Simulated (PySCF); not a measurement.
**The first ionisation energy along the noble gases**

All values are computed (PySCF 2.14, energy differences of UHF-based or UKS calculations, no spin-orbit coupling). Values in eV. The last column holds reference values (NIST; (s) semi-empirical, (t) theoretical, else measured). Unmarked ones compare directly (S terms, centres of terms, or small fine structure); those marked * lie between the lowest fine-structure levels and include a spin-orbit shift.

```
                                 element                 configurations     LDA  r2SCAN  MP2 (valence)  MP2 (valence and next inner shell)  SCS-MP2 (valence and next inner shell)  CCSD (valence)  reference
    Ne (aug-cc-pwCVTZ, non-relativistic)            [Ne] → [He] 2s2 2p5  22.213  21.511         21.670                              21.686                                  21.531          21.393     21.597
    Ar (aug-cc-pwCVTZ, non-relativistic)            [Ar] → [Ne] 3s2 3p5  15.996  15.766         15.745                              15.770                                  15.661          15.551     15.819
Kr (aug-cc-pwCVTZ-PP with ECP10MDF, ECP)       [Kr] → [Ar] 3d10 4s2 4p5  14.288  14.127         14.040                              14.128                                  14.018          13.911     14.222
Xe (aug-cc-pwCVTZ-PP with ECP28MDF, ECP)       [Xe] → [Kr] 4d10 5s2 5p5  12.605  12.415         12.299                              12.450                                  12.336          12.190     12.565
Rn (aug-cc-pwCVTZ-PP with ECP60MDF, ECP)  [Rn] → [Xe] 4f14 5d10 6s2 6p5  11.912  11.659         11.532                              11.730                                  11.610          11.458   10.748 *
```

| method | elements | mean error (eV) | mean absolute error (eV) | largest error (eV) |
| --- | --- | --- | --- | --- |
| LDA | 4 | 0.225 | 0.225 | 0.616 |
| r2SCAN | 4 | -0.096 | 0.096 | -0.151 |
| MP2 (valence) | 4 | -0.112 | 0.149 | -0.266 |
| MP2 (valence and next inner shell) | 4 | -0.042 | 0.087 | -0.115 |
| SCS-MP2 (valence and next inner shell) | 4 | -0.164 | 0.164 | -0.229 |
| CCSD (valence) | 4 | -0.289 | 0.289 | -0.375 |

Errors include the incompleteness of the basis and the frozen core.

"Valence" correlates the outer s and p shells and, in groups 3 to 12 and the f block, the outer d or f shell, open or full, or the next shell where the ion has no valence electron left; the wider scheme adds the next inner shell.
